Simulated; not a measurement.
System: C3H5Cl2, net charge 0, doublet state. It need not be the lowest isomer of its formula. 
Geometry from a B3LYP-D3(BJ)/def2-TZVP optimisation:
SMILES: C([CH]CCl)Cl
```xyz
10

C     -0.0655    -0.2762    -0.8827
C     -1.2031    -0.4637     0.0167
Cl    -2.1818     1.1140     0.1289
C      1.1739     0.3403    -0.4112
Cl     2.2243    -0.9349     0.4433
H     -0.1418    -0.5983    -1.9121
H     -0.9048    -0.6686     1.0418
H     -1.9127    -1.2072    -0.3295
H      1.7985     0.7257    -1.2096
H      1.0077     1.1027     0.3457
```
Charge 0, spin multiplicity 2.


Property: enthalpy of formation at 298 K (from the atomisation energy, B3LYP-D3(BJ)/def2-TZVP harmonic zero-point and thermal terms from the program, and the atoms' enthalpies of formation in the G2/97 table; no spin-orbit terms, and no core term in the frozen-core levels), in kJ/mol. Cores are frozen in the correlated levels unless marked. Open shells are spin-unrestricted. Spin-orbit coupling is left out. No relativistic terms. The coupled-cluster limit lacks core correlation, which all-electron functionals hold. CBS(X,Y): correlation extrapolated as X^-3; Hartree-Fock from the larger set. [CCSD(T)-MP2]/basis is that difference in the basis named.

```csv
level,program,enthalpy of formation at 298 K (kJ/mol)
BLYP-D3(BJ)/def2-TZVPD,unnamed code + dftd3,35.2
PBE0/6-31G*,unnamed code,-5.7
```

Problem. Estimate the value at RI-MP2/CBS(cc-pV(T+d)Z,cc-pV(Q+d)Z)+[CCSD(T)-MP2]/cc-pV(T+d)Z as computed with an electronic-structure code.

Solution. 36.5 kJ/mol
